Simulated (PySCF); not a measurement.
These are TPSSh-D3(BJ)/def2-TZVP // B3LYP-D3(BJ)/def2-TZVP in PySCF values and carry that method's errors. Gas-phase values, no solvent. One relaxed conformer stands for a flexible species; it need not be the lowest. 

Reference species (SMILES): `C(C)C#C` (neutral, multiplicity 1).

```
Quantity         Result
-------------  --------
HOMO–LUMO gap   7.60 eV
HOMO           -6.97 eV
```

Changed species: `C(C=C)=C` (C–C–C–C torsion 180°).

### Question
What does the change do to the HOMO–LUMO gap and HOMO?

### Answer
the HOMO–LUMO gap decreases by 2.66 eV, to 4.94 eV; the HOMO rises by 0.77 eV, to -6.20 eV.
